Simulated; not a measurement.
**AlSiH₃ (triplet): inputs that go wrong at distance Al1–H4 along a hydrogen transfer = 2.189 Å**

2 inputs are run for AlSiH₃ (triplet) as typed; the log has to tell whether the result can be used and what must change.

Computed with an electronic-structure code, Gaussian basis. Level: the settings change from run to run.

## Step 1: What is computed

The geometry derives from fragments relaxed apart (PBE0/def2-TZVP) and kept rigid, so it is no stationary point. A hydrogen atom is moved between rigid fragments.

5 atoms, charge 0, spin multiplicity 3.

Atoms are counted from 1 here; the program's logs count them from 0.

Bond lengths: Al1–H2 1.586 Å, Al1–H3 1.586 Å, H4–Si5 1.681 Å. Angles: H2–Al1–H3 120.0°.

## Step 2: Input 1

Input file in.yaml:

```yaml
crystal:
  periodic: [false, false, false]
  atoms:
    - {symbol: Al, position_ang: [-1.881515, 0.000000, 0.000000]}
    - {symbol: H, position_ang: [-2.674439, 1.373384, 0.000000]}
    - {symbol: H, position_ang: [-2.674439, -1.373384, 0.000000]}
    - {symbol: H, position_ang: [0.307485, 0.000000, 0.000000]}
    - {symbol: Si, position_ang: [1.988485, 0.000000, 0.000000]}
basis:
  gaussian: {orbitals: cc-pVDZ}
magnetization: {spin_polarized: false, initial_magnetization: 2}
correlation: {method: qcisd_t, electrons: outside_noble_gas}
accuracy: high
```

The run is started by

```console
> dft run in.yaml --threads 1 --pin off --events-out ev --progress --plain --max-ram 2393MiB
```

The log of the run:

```text
Error: YAML parse error: error: line 12 column 23: unknown variant `qcisd_t`, expected one of mp2, rpa, ccsd, ccsd_t, bccd, bccd_t, ccsdt, ccsdt_q, ccsdt_q_b, ccsdtq, fci, sc_nevpt2, fic_nevpt4_sd, fic_mrcisd_q, fic_mrcisd_q_relaxed
  --> <input>:12:23
   |
10 |   gaussian: {orbitals: cc-pVDZ}
11 | magnetization: {spin_polarized: false, initial_magnetization: 2}
12 | correlation: {method: qcisd_t, electrons: outside_noble_gas}
   |                       ^ unknown variant `qcisd_t`, expected one of mp2, rpa, ccsd, ccsd_t, bccd, bccd_t, ccsdt, ccsdt_q, ccsdt_q_b, ccsdtq, fci, sc_nevpt2, fic_nevpt4_sd, fic_mrcisd_q, fic_mrcisd_q_relaxed
13 | accuracy: high
   |
```

It took 0.03 s on 1 thread of Intel Xeon Platinum 8488C, shared host.

Diagnosis: The run was refused. The method's name isn't one that the program knows. To mend it, name one from the list in the message.

## Step 3: Input 2

Input file in.yaml:

```yaml
crystal:
  periodic: [false, false, false]
  atoms:
    - {symbol: Al, position_ang: [-1.881515, 0.000000, 0.000000]}
    - {symbol: H, position_ang: [-2.674439, 1.373384, 0.000000]}
    - {symbol: H, position_ang: [-2.674439, -1.373384, 0.000000]}
    - {symbol: H, position_ang: [0.307485, 0.000000, 0.000000]}
    - {symbol: Si, position_ang: [1.988485, 0.000000, 0.000000]}
basis:
  gaussian: {orbitals: def2-SVP}
magnetization: {spin_polarized: false, initial_magnetization: 2}
correlation: {method: sc_nevpt2, electrons: all, active_space: {window: {electrons: 4, orbitals: 4}, places: [1, 2]}}
```

Same command.

The log of the run:

```text
Error: invalid value for `correlation.active_space`: name one of window, places and ras
```

It took 0.03 s on 1 thread of Intel Xeon Platinum 8488C, shared host.

**Diagnosis.** The run was refused. The active space is defined twice. Fix: keep one definition.

## Step 4: How the runs ended

| input | level | ended | cause | time |
| --- | --- | --- | --- | --- |
| 1 | 'qcisd_t'/cc-pVDZ | refused | the method's name isn't one that the program knows | 0.03 s |
| 2 | NEVPT2(4,4)/def2-SVP | refused | the active space is defined twice | 0.03 s |

2 refused.
